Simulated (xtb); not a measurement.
xtb input:

```bash
xtb mol.xyz --gfn 2 --ohess tight --chrg -1 --uhf 1
```
mol.xyz:
```
3

S     -0.03344015     0.63920944    -0.03275596
H     -0.95230827    -0.35364072     0.01423465
H      0.96212004    -0.24543988    -0.02621966
```

**Question.** What final total energy does it print?

**Answer.** -4.38804 Eh (GFN2-xTB). The H2S radical anion does not keep its starting shape: during the optimisation one S–H bond stretches far beyond a normal bond length, so this is the energy of an [HS···H]⁻ complex.
